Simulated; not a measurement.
Reactions of C₄H₆F₂ (`FCC1(F)CC1`).

Program: an electronic-structure code. Geometries: PBE0-D4/def2-TZVP. ΔE: electronic, gas phase. CCSD(T)/CBS adds triple-zeta CCSD(T) − MP2 to the extrapolated MP2 energy (def2 sets, frozen cores). This one scheme is used for every species. Double bonds are as drawn, so ΔE can hold a change between cis and trans. DFT in def2-TZVPP. Triplets are unrestricted, without spin–orbit coupling. One conformer a species, not always the lowest.

```json
{"reaction": "`FCC1(F)CC1` + H₂ → `FC1CC1` + `CF`", "CCSD(T)/CBS(def2) (kJ/mol)": "-35"}
{"reaction": "`FCC1(F)CC1` → `FC1(F)CC1` + `[CH2]` (triplet)", "CCSD(T)/CBS(def2) (kJ/mol)": "426"}
{"reaction": "`FCC1(F)CC1` → `F[C@@H]1CC[C@H]1F`", "CCSD(T)/CBS(def2) (kJ/mol)": "?"}
{"reaction": "`FCC1(F)CC1` → `CC/C(F)=C\\F`", "CCSD(T)/CBS(def2) (kJ/mol)": "-25"}
{"reaction": "`FCC1(F)CC1` → `F[C@H]1C[C@@H](F)C1`", "CCSD(T)/CBS(def2) (kJ/mol)": "?"}
{"reaction": "`FCC1(F)CC1` → `C/C(F)=C/CF`", "CCSD(T)/CBS(def2) (kJ/mol)": "-48"}
```

(1) Fill in the missing values. (Best estimate.)

Largest T1 diagnostic: 0.011, for `CC/C(F)=C\F`.

Answers

(1) The calculation gave: `FCC1(F)CC1` → `F[C@@H]1CC[C@H]1F`: -36.9 kJ/mol; `FCC1(F)CC1` → `F[C@H]1C[C@@H](F)C1`: -35.5 kJ/mol.

Wall times of runs on species here (2 to 12 atoms): PBE0-D4/def2-TZVPP single point (10 runs), 0.05 to 5.5 s each; CCSD(T)/def2-TZVPP single point (10 runs), 0.1 s to 8.3 min each. They ran on 2 to 4 threads of various AMD EPYC and Arm Neoverse processors (where recorded). Some hosts were shared with other jobs. The program was a development build.
